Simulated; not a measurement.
in.yaml

```yaml
crystal:
  periodic: [false, false, false]
  atoms:
    - {symbol: Ga, position_ang: [0.000000, 0.000000, 0.000000]}
    - {symbol: As, position_ang: [0.000000, 0.000000, 2.171900]}
basis:
  gaussian: {orbitals: cc-pVTZ}
total_charge: 1
magnetization: {spin_polarized: true, initial_magnetization: 1}
hamiltonian: {xc: {name: B3LYP}}
```

```sh
$ dft run in.yaml --threads 1 --pin off --events-out ev --progress --plain --max-ram 2816MiB --backend cpu
```

Output:

```
576 factors; integrals over basis functions are off by at most 1.0e-3 eV
mean field evaluation 1: about -113208.2657 eV, gradient 2.6e1 eV
mean field evaluation 2: about -113170.3099 eV, gradient 6.8e1 eV
mean field evaluation 4: about -113213.5540 eV, gradient 5.8e0 eV
mean field evaluation 8: about -113213.8650 eV, gradient 9.5e-2 eV
mean field evaluation 16: about -113213.8651 eV, gradient 9.0e-5 eV
mean field evaluation 32: about -113214.2715 eV, gradient 1.5e-5 eV
mean field evaluation 64: about -113213.8645 eV, gradient 1.9e-1 eV
mean field evaluation 96: about -113214.1750 eV, gradient 4.0e-4 eV
mean field -113214.27147352 eV, -4160.5477372624 hartree, gradient 4.7e-6 eV, S^2 1.759355; 8 other end points of the search recorded, 0 dependent functions left out
reference -113214.27165660 eV, -4160.5477439905 hartree; 32, 31 occupied and 54, 55 virtual orbitals, 576 factors
Total energy: -113214.27165660 eV, -4160.5477439905 hartree
```

Ran on 1 thread of AMD EPYC 7R13, shared host: 25 s wall, 0.29 GiB peak host memory.
